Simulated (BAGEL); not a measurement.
# HF/6-31G(d) (density fitting with cc-pvqz-jkfit, spherical functions) run of C3HF3 (3,3,3-trifluoroprop-1-yne)

Aim: the energy change on altering one bond length of C3HF3 (3,3,3-trifluoroprop-1-yne) at HF/6-31G* (density fitting with cc-pvqz-jkfit, spherical functions), from 2 runs. 

Program for the calculation: BAGEL 1.2.2.

6 further runs of the same task are left out: 6 that didn't finish. Runs told in other sessions of the task aren't counted.

### Step 1. The system as given

The species is C3HF3 (7 atoms), meant as a singlet with charge 0. SMILES: `C#CC(F)(F)F`. Geometry: relaxed at PBE0-D4/def2-TZVP.

Bond lengths: C1–C2 1.195 Å, C2–C3 1.461 Å, C3–F4 1.335 Å, C3–F5 1.335 Å, C3–F6 1.335 Å, C1–H7 1.066 Å. Angles: C1–C2–C3 180.0°, C2–C3–F4 111.2°, C2–C3–F5 111.2°, C2–C3–F6 111.2°, F4–C3–F5 107.7°, F4–C3–F6 107.7°, F5–C3–F6 107.7°, C2–C1–H7 180.0°.

### Step 2. The energy at HF/6-31G(d) (density fitting with cc-pvqz-jkfit, spherical functions)

calc.json reads:

```json
{ "bagel": [

{
  "title": "molecule",
  "basis": "6-31gs.json",
  "df_basis": "cc-pvqz-jkfit",
  "angstrom": true,
  "geometry": [
    { "atom": "C", "xyz": [       1.240120,      -1.224310,       0.056870 ] },
    { "atom": "C", "xyz": [       0.389860,      -0.384860,       0.017830 ] },
    { "atom": "C", "xyz": [      -0.649470,       0.641190,      -0.029790 ] },
    { "atom": "F", "xyz": [      -1.829820,       0.117340,      -0.368360 ] },
    { "atom": "F", "xyz": [      -0.353670,       1.586810,      -0.924540 ] },
    { "atom": "F", "xyz": [      -0.794980,       1.236310,       1.156350 ] },
    { "atom": "H", "xyz": [       1.997970,      -1.972480,       0.091640 ] }
  ]
},

{ "title": "hf" },

{ "title": "print", "file": "orbitals.molden", "orbitals": true }

]}
```

The basis set 6-31G* is read from a file made from the Basis Set Exchange's data (not shown).

Launch:

```bash
$ BAGEL_NUM_THREADS=1 BAGEL calc.json > calc.out
```

Log:

```text
* using 1 threads per process

  ===============================================================
  ===============================================================

  *** Geometry ***

  { "atom" : "C", "xyz" : [      2.343487,     -2.313611,      0.107469 ] },
  { "atom" : "C", "xyz" : [      0.736729,     -0.727280,      0.033694 ] },
  { "atom" : "C", "xyz" : [     -1.227320,      1.211673,     -0.056295 ] },
  { "atom" : "F", "xyz" : [     -3.457859,      0.221740,     -0.696100 ] },
  { "atom" : "F", "xyz" : [     -0.668339,      2.998636,     -1.747127 ] },
  { "atom" : "F", "xyz" : [     -1.502294,      2.336287,      2.185185 ] },
  { "atom" : "H", "xyz" : [      3.775616,     -3.727447,      0.173175 ] },

  Number of auxiliary basis functions:      687

  Since a DF basis is specified, we compute 2- and 3-index integrals:
    o Being stored without compression. Storage requirement is 0.041 GB

  Number of basis functions:       86
  Number of electrons      :       46

    * METHOD: MOLECULE                             0.51

  *** RHF ***

  === Nuclear Repulsion ===
   231.0214861745

      * DIIS with orbital gradients will be used.

  === RHF iteration (6-31gs.json) ===
      0       -412.15767430          0.02443456           0.11
      1       -412.33567776          0.01566585           0.12
      2       -412.42615122          0.00191964           0.11
      3       -412.42789642          0.00104599           0.11
      4       -412.42843407          0.00012552           0.11
      5       -412.42844699          0.00004203           0.11
      6       -412.42844876          0.00001470           0.11
      7       -412.42844900          0.00000284           0.11
      8       -412.42844901          0.00000123           0.11
      9       -412.42844901          0.00000052           0.12
     10       -412.42844901          0.00000021           0.11
     11       -412.42844901          0.00000006           0.11
     12       -412.42844901          0.00000002           0.11
     13       -412.42844901          0.00000001           0.11
    * SCF iteration converged.

    * Permanent dipole moment:
           (   -0.722009,     0.712788,    -0.033109) a.u.

    * METHOD: HF                                   1.74

    * METHOD: PRINT                                0.02

  ===============================================================
```

Wall time 2.4 s (1 thread of Arm Neoverse V1, shared host); peak memory 0.15 GiB.

### Step 3. The distorted shape

input.json reads:

```json
{ "bagel": [

{
  "title": "molecule",
  "basis": "6-31gs.json",
  "df_basis": "cc-pvqz-jkfit",
  "angstrom": true,
  "geometry": [
    { "atom": "C", "xyz": [       1.283771,      -1.402836,      -0.298953 ] },
    { "atom": "C", "xyz": [       0.433511,      -0.563386,      -0.337993 ] },
    { "atom": "C", "xyz": [      -0.605819,       0.462664,      -0.385613 ] },
    { "atom": "F", "xyz": [      -1.786169,      -0.061186,      -0.724183 ] },
    { "atom": "F", "xyz": [      -0.310019,       1.408284,      -1.280363 ] },
    { "atom": "F", "xyz": [      -0.794980,       1.236310,       1.156350 ] },
    { "atom": "H", "xyz": [       2.041621,      -2.151006,      -0.264183 ] }
  ]
},

{ "title": "hf" },

{ "title": "print", "file": "orbitals.molden", "orbitals": true }

]}
```

The basis set 6-31G* is read from a file made from the Basis Set Exchange's data (not shown).

Launch:

```bash
$ BAGEL_NUM_THREADS=1 BAGEL input.json > input.out
```

Log:

```text
* using 1 threads per process

  ===============================================================
  ===============================================================

  *** Geometry ***

  { "atom" : "C", "xyz" : [      2.425976,     -2.650976,     -0.564939 ] },
  { "atom" : "C", "xyz" : [      0.819217,     -1.064645,     -0.638714 ] },
  { "atom" : "C", "xyz" : [     -1.144832,      0.874308,     -0.728703 ] },
  { "atom" : "F", "xyz" : [     -3.375370,     -0.115625,     -1.368508 ] },
  { "atom" : "F", "xyz" : [     -0.585851,      2.661271,     -2.419535 ] },
  { "atom" : "F", "xyz" : [     -1.502294,      2.336287,      2.185185 ] },
  { "atom" : "H", "xyz" : [      3.858105,     -4.064812,     -0.499234 ] },

  Number of auxiliary basis functions:      687

  Since a DF basis is specified, we compute 2- and 3-index integrals:
    o Being stored without compression. Storage requirement is 0.041 GB

  Number of basis functions:       86
  Number of electrons      :       46

    * METHOD: MOLECULE                             0.52

  *** RHF ***

  === Nuclear Repulsion ===
   218.4591567368

      * DIIS with orbital gradients will be used.

  === RHF iteration (6-31gs.json) ===
      0       -411.99891796          0.02671412           0.12
      1       -412.15980793          0.02106637           0.12
      2       -412.34581505          0.00244171           0.11
      3       -412.34915642          0.00121612           0.12
      4       -412.35003878          0.00021592           0.11
      5       -412.35009251          0.00009129           0.12
      6       -412.35010246          0.00004602           0.12
      7       -412.35010496          0.00001238           0.12
      8       -412.35010512          0.00000468           0.11
      9       -412.35010514          0.00000266           0.11
     10       -412.35010514          0.00000110           0.12
     11       -412.35010514          0.00000041           0.11
     12       -412.35010514          0.00000024           0.12
     13       -412.35010514          0.00000013           0.12
     14       -412.35010514          0.00000006           0.11
     15       -412.35010514          0.00000004           0.11
     16       -412.35010514          0.00000002           0.11
     17       -412.35010514          0.00000001           0.11
    * SCF iteration converged.

    * Permanent dipole moment:
           (   -0.888518,     1.113186,     0.582813) a.u.

    * METHOD: HF                                   2.28

    * METHOD: PRINT                                0.02

  ===============================================================
```

It took 3 s on 1 thread of Arm Neoverse V1, shared host; peak memory 0.15 GiB.

### Step 4. Summary of results

Level: HF/6-31G* (density fitting with cc-pvqz-jkfit, spherical functions).

| quantity | value |
| --- | --- |
| first shape: total energy | -412.42845 Eh |
| first shape: dipole moment | 2.58 D |
| first shape: HOMO energy | -12.02 eV |
| first shape: LUMO energy | 4.51 eV |
| first shape: HOMO–LUMO gap | 16.53 eV |
| distorted shape: total energy | -412.35011 Eh |
| distorted shape: dipole moment | 3.91 D |
| distorted shape: HOMO energy | -12.41 eV |
| distorted shape: LUMO energy | 2.56 eV |
| distorted shape: HOMO–LUMO gap | 14.96 eV |
| energy change with the C3–F6 bond stretched from 1.335 to 1.735 Å | 2.132 eV |

**Reading.** With the C3–F6 bond stretched from 1.335 to 1.735 Å the energy rises by 2.13 eV (49 kcal/mol). The first shape isn't relaxed at this level, so the change isn't measured from a minimum.
